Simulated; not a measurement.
Job for the program: R-PBE/def2-TZVPPD on C2H6 (SMILES CC) with ghost functions, monomers drawn apart or pushed together. Files ending in .json are basis or fitting sets from the Basis Set Exchange.

Input:
```yaml
crystal:
  periodic: [false, false, false]
  atoms:
    - {symbol: C, position_ang: [0.34946587, 0.61418820, 6.40001807]}
    - {symbol: C, position_ang: [-0.34453610, -0.74166722, 6.31869881]}
    - {symbol: H, position_ang: [1.32163058, 0.53359615, 6.89086282]}
    - {symbol: H, position_ang: [-0.24693728, 1.33229957, 6.96672407]}
    - {symbol: H, position_ang: [0.51293974, 1.02824655, 5.40387433]}
    - {symbol: H, position_ang: [0.25031968, -1.45618120, 5.74669137]}
    - {symbol: H, position_ang: [-1.31623372, -0.65955983, 5.82797496]}
    - {symbol: H, position_ang: [-0.50929334, -1.16616249, 7.31128059]}
basis:
  gaussian:
    orbitals: def2-TZVPPD.json
    ghost_atoms:
      - {symbol: C, position_ang: [0.24603906, 0.63662033, -0.02648911]}
      - {symbol: C, position_ang: [-0.24825794, -0.56693527, 0.22071300]}
      - {symbol: H, position_ang: [-0.38747042, 1.51424356, -0.07164536]}
      - {symbol: H, position_ang: [1.30483496, 0.79460612, -0.19279116]}
      - {symbol: H, position_ang: [0.38520569, -1.44428183, 0.26874276]}
      - {symbol: H, position_ang: [-1.30628034, -0.72486553, 0.39055192]}
hamiltonian:
  xc: {name: PBE}
scf: {lower_state_search: off}
```

Output:

```
WARN dft: RAYON_NUM_THREADS=1 ignored (pool sized by the plan → 1); use --threads N
Functional definition: PBE
these checks for a lower state are left out or cut short: stability, starts, cluster_reference, orbital_swaps, neighbouring_geometries, increment
integrals: 0.17 GiB planned
1222 factors; their error is unknown
mean field: 1.51 GiB planned
mean field evaluation 1: about -2158.6489 eV, gradient 6.8e1 eV
mean field evaluation 2: about -2138.8593 eV, gradient 1.0e2 eV
mean field evaluation 4: about -2169.6654 eV, gradient 2.0e0 eV
mean field evaluation 8: about -2169.6714 eV, gradient 1.7e-2 eV
mean field evaluation 16: about -2169.6399 eV, gradient 1.1e-2 eV
mean field -2169.63989809 eV, -79.7327956202 hartree, gradient 5.8e-6 eV, S^2 0.000000; 0 other end points of the search recorded, 0 dependent functions left out
reference -2169.63993848 eV, -79.7327971045 hartree; 9, 9 occupied and 309, 309 virtual orbitals, 1222 factors
Total energy: -2169.63993848 eV, -79.7327971045 hartree
Checks for a lower state left out: stability, starts, cluster_reference, orbital_swaps, neighbouring_geometries, increment
```

Self-consistency was reached.

Cost: around 2.4 core-seconds (rough).
